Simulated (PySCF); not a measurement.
CH2F2, charge -1, doublet, at the geometry of the source list (a state made from the parent by changing its charge; the spin is typed, not shown lowest) (in this run its highest filled SCF level lies above zero, so its values depend strongly on the basis, on diffuse functions most of all). Base run: B3LYP/def2-SV(P) run with PySCF.

Geometry (Å):
```xyz
5

F     -1.0663    -0.7444    -0.0675
C     -0.0023     0.0746     0.0082
F      1.1094    -0.6761    -0.0888
H     -0.0083     0.5728     0.9871
H     -0.0325     0.7731    -0.8390
```
Charge -1, spin multiplicity 2.
Orbitals are unrestricted.
All else is at PySCF's defaults.

Variants of this job, named by their change:

```json
[
 {"change": "base", "E (Eh)": "-238.64360", "HOMO (eV)": "6.35", "<S^2>": "0.752"},
 {"change": "functional = bhandhlyp", "E (Eh)": "-238.53633", "HOMO (eV)": "5.64", "<S^2>": "0.753"},
 {"change": "functional = blyp; dispersion = d3zero", "E (Eh)": "-238.60111", "HOMO (eV)": "7.09", "<S^2>": "0.752"},
 {"change": "functional = pbe0; dispersion = d3bjm", "E (Eh)": "-238.40685", "HOMO (eV)": "6.12", "<S^2>": "0.753"},
 {"change": "functional = bp86", "E (Eh)": "-238.64467", "HOMO (eV)": "6.76", "<S^2>": "0.752"},
 {"change": "functional = m062x", "E (Eh)": "-238.54890", "HOMO (eV)": "5.61", "<S^2>": "0.751"},
 {"change": "functional = pbe0; dispersion = d3zero", "E (Eh)": "-238.40608", "HOMO (eV)": "6.12", "<S^2>": "0.753"},
 {"change": "functional = lc_wpbe", "E (Eh)": "-238.50558", "HOMO (eV)": "4.22", "<S^2>": "0.755"},
 {"change": "functional = tpss", "E (Eh)": "-238.65947", "HOMO (eV)": "6.86", "<S^2>": "0.753"},
 {"change": "functional = pbe0", "E (Eh)": "-238.40545", "HOMO (eV)": "6.12", "<S^2>": "0.753"},
 {"change": "functional = pbe; dispersion = d3bj", "E (Eh)": "-238.40263", "HOMO (eV)": "6.86", "<S^2>": "0.752"},
 {"change": "functional = b97-1", "E (Eh)": "-238.56752", "HOMO (eV)": "6.44", "<S^2>": "0.751"},
 {"change": "functional = wb97x", "E (Eh)": "-238.57092", "HOMO (eV)": "4.65", "<S^2>": "0.752"}
]
```

Absolute energies of different levels of theory aren't comparable as measures of quality.

Open shells are given as the SCF converged; they aren't shown to be the lowest states, and a large step between rows can be another state.
